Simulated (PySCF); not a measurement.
How the method moves the bond dissociation enthalpies of 2-hexyne

Structure: `CC#CCCC` (C6H10). Non-hydrogen atoms are numbered in `[CH3:1][C:2]#[C:3][CH2:4][CH2:5][CH3:6]`.

All levels share the GFN2-xTB structures and the GFN2-xTB thermal terms; only the single-point energies (PySCF) change. Values are bond dissociation enthalpies (298 K, kJ/mol).

At BHandHLYP/def2-SV(P) (grid 3):
```jsonl
{"quantity": "C4–C5", "value": "291"}
{"quantity": "C4–H", "value": "343"}
{"quantity": "C5–C6", "value": "357"}
{"quantity": "C1–H", "value": "355"}
{"quantity": "C5–H", "value": "396"}
```

Q: What does B3LYP-D3(BJ)/def2-TZVP give?

A: C4–C5: 289 (change -2); C4–H: 351 (change 8); C5–C6: 357 (change 0); C1–H: 361 (change 6); C5–H: 407 (change 11).

Note: def2-SV(P) is a small basis, whose errors can reach tens of kJ/mol; the order of C4–H and C1–H, of C1–H and C5–C6 is undecided: the gaps lie inside the method's error (some 20 kJ/mol, one structure a species); radicals beside a multiple bond are drawn in one resonance form, and their spin spreads.

Of two timed runs behind this (inputs of 16 atoms), the shorter needed 3.4 min of wall time and the longer 7.8 min, on one thread of Intel Xeon at 2.5 GHz. The hosts were shared with other jobs.
